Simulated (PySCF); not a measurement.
# One shape, several levels: NO2F (nitryl fluoride)

Wanted: a comparison of 6 runs (BLYP/cc-pVTZ, M06-L/cc-pVTZ, PBE0/cc-pVTZ, TPSS/cc-pVTZ, wB97M-V/cc-pVTZ, wB97X/cc-pVTZ) of NO2F (nitryl fluoride). 

The calculation is run with PySCF 2.14.0.

**1. Starting point**

NO2F has 4 atoms, charge 0, and is taken as a singlet. SMILES: `O=[N+]([O-])F`. Geometry: relaxed at PBE0-D4/def2-TZVP.

Bond lengths: O1–N2 1.170 Å, N2–O3 1.170 Å, N2–F4 1.442 Å. Angles: O1–N2–O3 135.6°, O1–N2–F4 112.2°, O3–N2–F4 112.2°.

**2. A single-point energy at BLYP/cc-pVTZ (run 1)**

input.py reads:

```python
# nitryl fluoride
from pyscf import gto, dft

molecule = gto.M(
    atom=[
    ('O', (0.188290, 0.469930, 1.120250)),
    ('N', (0.079720, -0.071800, 0.089140)),
    ('O', (0.476580, -1.068680, -0.376880)),
    ('F', (-0.744590, 0.670550, -0.832510)),
],
    max_memory=1860,
    spin=0,
    verbose=3,
    basis='cc-pvtz',
)

mf = dft.RKS(molecule, xc='blyp')
mf.conv_tol = 1e-10
mf.grids.level = 5
mf.kernel()
if not mf.converged:
    mf = mf.newton().run(mf.mo_coeff, mf.mo_occ)

energy = mf.e_tot
print(f'total energy: {energy:.8f} hartree')
```

Command:

```console
OMP_NUM_THREADS=1 python input.py
```

Output:

```text
converged SCF energy = -305.003295197285
total energy: -305.00329520 hartree
```

Wall time 19 s (1 thread of Intel Xeon at 2.70GHz, shared host); peak memory 0.65 GiB.

**3. A single-point energy at M06-L/cc-pVTZ (run 2)**

job.py reads:

```python
from pyscf import gto, dft

system = gto.Mole()
system.atom = '''
O      0.355817     0.888039     2.116966
N      0.150649    -0.135682     0.168450
O      0.900606    -2.019513    -0.712200
F     -1.407071     1.267156    -1.573216
'''
system.basis = 'cc-pvtz'
system.max_memory = 1860
system.unit = 'bohr'
system.verbose = 3
system.charge = 0
system.build()

calc0 = dft.RKS(system)
calc0.xc = 'm06-l'
calc0.conv_tol = 1e-10
calc0.grids.level = 5
calc0.kernel()
if not calc0.converged:
    calc0 = calc0.newton().run(calc0.mo_coeff, calc0.mo_occ)

etot = calc0.e_tot
print(f'total energy: {etot:.8f} hartree')
```

Command:

```console
OMP_NUM_THREADS=1 python job.py
```

Output:

```text
converged SCF energy = -304.967786115188
total energy: -304.96778612 hartree
```

Run time: 29 s. Hardware: 1 thread of Intel Xeon at 2.70GHz, shared host; peak memory 0.7 GiB.

Run 3 isn't shown in full; the table further down has it.

**4. A single-point energy at TPSS/cc-pVTZ (run 4)**

job.py reads:

```python
from pyscf import gto, dft

system = gto.M(
    atom='''
O      0.355817     0.888039     2.116966
N      0.150649    -0.135682     0.168450
O      0.900606    -2.019513    -0.712200
F     -1.407071     1.267156    -1.573216
''',
    unit='bohr',
    verbose=3,
    charge=0,
    basis='cc-pvtz',
    spin=0,
    max_memory=1860,
)

mf = dft.RKS(system)
mf.xc = 'tpss'
mf.grids.level = 5
mf.conv_tol = 1e-10
mf.kernel()
if not mf.converged:
    mf = mf.newton().run(mf.mo_coeff, mf.mo_occ)

etot = mf.e_tot
print(f'total energy: {etot:.8f} hartree')
```

Command:

```console
OMP_NUM_THREADS=1 python job.py
```

Output:

```text
converged SCF energy = -305.057261147761
total energy: -305.05726115 hartree
```

It took 29 s on 1 thread of Intel Xeon at 2.70GHz, shared host; peak memory 0.7 GiB.

Run 5 isn't shown in full; the table further down has it.

**5. A single-point energy at wB97X/cc-pVTZ (run 6)**

input.py reads:

```python
# nitryl fluoride
from pyscf import gto, dft

mol = gto.Mole()
mol.atom = 'O 0.188290 0.469930 1.120250; N 0.079720 -0.071800 0.089140; O 0.476580 -1.068680 -0.376880; F -0.744590 0.670550 -0.832510'
mol.verbose = 3
mol.max_memory = 1860
mol.basis = 'cc-pvtz'
mol.build()

calc0 = dft.RKS(mol, xc='wb97x')
calc0.grids.level = 5
calc0.conv_tol = 1e-10
calc0.kernel()
if not calc0.converged:
    calc0 = calc0.newton().run(calc0.mo_coeff, calc0.mo_occ)

energy = calc0.e_tot
print(f'total energy: {energy:.8f} hartree')
```

Command:

```console
OMP_NUM_THREADS=1 python input.py
```

Output:

```text
converged SCF energy = -304.933641420665
total energy: -304.93364142 hartree
```

Wall time 32 s (1 thread of Intel Xeon at 2.70GHz, shared host); peak memory 0.65 GiB.

**6. Overview of the runs**

| run | level | nlc grid | energy (Eh) | dipole moment (D) | HOMO energy (eV) | LUMO energy (eV) | wall time |
| --- | --- | --- | --- | --- | --- | --- | --- |
| 1 | BLYP/cc-pVTZ | – | -305.003295 | 0.32 | -8.25 | -3.40 | 19 s |
| 2 | M06-L/cc-pVTZ | – | -304.967786 | 0.39 | -8.72 | -3.25 | 29 s |
| 3 | PBE0/cc-pVTZ | – | -304.704629 | 0.28 | -10.33 | -2.42 | 23 s |
| 4 | TPSS/cc-pVTZ | – | -305.057261 | 0.33 | -8.48 | -3.37 | 29 s |
| 5 | wB97M-V/cc-pVTZ | 1 | -304.932661 | 0.25 | -12.76 | 0.10 | 65 s |
| 6 | wB97X/cc-pVTZ | – | -304.933641 | 0.26 | -12.83 | -0.02 | 32 s |

**7. What came out**

| quantity | value |
| --- | --- |
| run 6: total energy | -304.93364 Eh |
| run 6: dipole moment | 0.26 D |
| run 6: HOMO energy | -12.83 eV |
| run 6: LUMO energy | -0.02 eV |
| run 6: HOMO–LUMO gap | 12.81 eV |

The dipole moment (its size) runs from 0.25 D (wB97M-V/cc-pVTZ) to 0.39 D (M06-L/cc-pVTZ). The HOMO–LUMO gap runs from 4.86 eV (BLYP/cc-pVTZ) to 12.86 eV (wB97M-V/cc-pVTZ). Totals of different functionals can't be ranked against each other. All runs together took 3.3 min, the longest 65 s.
